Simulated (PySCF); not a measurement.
Several species in one continuum solvent.

Level: PBE0/pcSseg-1 in PySCF, non-relativistic, each on one gas-phase PBE0-D3(BJ)/def2-SVP geometry that isn't relaxed in the solvent. The solvent is an IEF-PCM continuum (cavity from Bondi-type radii × 1.2). Specific hydrogen bonds and non-electrostatic terms are outside this model.

Question: Order them by E(solvent) − E(gas) in cyclohexane (ε = 2.017), most negative first (kJ/mol).
A. `[S:1]=[CH:2][SH:3]` with S1–C2–S3–H 0°
B. `[CH3:1]/[N:2]=[CH:3]/[c:4]1[cH:5][cH:6][cH:7][cH:8][n:9]1` with N2–C3–C4–C5 0°
C. `[NH2:1]/[CH:2]=[CH:3]/[CH:4]=[CH:5]/[CH:6]=[NH2+:7]` (charge +1) with C2–C3–C4–C5 180°, C4–C5–C6–N7 180°

Answer: C (-113.1), B (-9.2), A (-6.5).

```
            SMILES  charge  ΔE (kJ/mol)  polarisation term (kJ/mol)  HOMO shift (eV)  dipole gas (D)  dipole solvent (D)  atoms
N/C=C/C=C/C=[NH2+]       1       -113.1                      -113.4            +2.03               –                   –     16
    C/N=C/c1ccccn1       0         -9.2                        -9.8            -0.01            0.93                1.08     17
              S=CS       0         -6.5                        -7.1             0.00            1.65                1.98      5
```

The ion comes first with 113.1 kJ/mol, the neutral species gain 9.2 at most. The polarisation term is half the interaction of the solute with the induced surface charges. No dipole is given for ions, as it depends on the origin.

Cost: 6 timed runs behind this (PBE0/pcSseg-1 NMR shielding; inputs of 5 to 17 atoms) took 2.1 to 53 s of wall time each (median 16 s), on one thread of AMD EPYC 9B45 or Arm Neoverse V1 (where recorded). Some hosts were shared with other jobs.
